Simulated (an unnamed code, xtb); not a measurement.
## Redistribution: C2H3N + HOCN → C2H2O + CH2N2

Species: C2H3N `C#CN`, singlet; HOCN (cyanic acid) `N#CO`, singlet; C2H2O (ethynol) `C#CO`, singlet; CH2N2 (cyanamide) `N#CN`, singlet. The partners trade NH2 for OH; both sit on C, so the bond types are kept.

Shapes, held fixed at every level: PBE0-D4/def2-TZVP. Programs: unnamed code, xtb 6.7.1. The zero-point and thermal change to 298 K, harmonic and unscaled (PBE0-D4/def2-TZVP), is +0.1 kJ/mol.

(1) Estimate ΔH(298 K) of this reaction.

## Answers

(1) The highest level, CCSD(T)/CBS estimate, gives ΔH(298 K) = -3.9 kJ/mol; the levels span -6.3 to +1.9. That is about zero within the method's error. They disagree on the sign: 1 of 9 are positive. The column of differences is taken from that level and isn't an error. No measured value is set beside it here. The CBS estimate extrapolates MP2 from def2-TZVPP and def2-QZVPP and adds CCSD(T) − MP2 in the triple-zeta set, cores frozen. Core time is wall time times threads, on shared x86 and Arm servers, and rough.

| level | kind | ΔH(298 K) (kJ/mol) | less CCSD(T)/CBS estimate | core time (sum over the molecules) |
| --- | --- | --- | --- | --- |
| GFN2-xTB | semi-empirical | +1.9 | +5.8 | – |
| HF/def2-TZVPP | Hartree–Fock | -6.3 | -2.4 | – |
| PBE0-D4/def2-TZVPP | global hybrid | -4.2 | -0.3 | 12 s |
| wB97X-V/def2-TZVPP | range-separated hybrid | -5.4 | -1.5 | 31 s |
| B2PLYP/def2-TZVPP | double hybrid | -4.4 | -0.5 | 17 s |
| MP2/def2-SVP | perturbation theory | -4.4 | -0.5 | – |
| CCSD(T)/def2-SVP | coupled cluster or CI | -4.7 | -0.8 | 6.7 s |
| CCSD(T)/def2-TZVPP | coupled cluster or CI | -4.1 | -0.2 | 41 s |
| CCSD(T)/CBS estimate | coupled cluster or CI | -3.9 | 0.0 | 11 min |

Timing: PBE0-D4/def2-TZVP vibrational analysis in the unnamed code (4 runs, 4 to 6 atoms), 10 to 22 s each on 2 to 4 threads. Some hosts were shared with other jobs. The unnamed code was a development build.
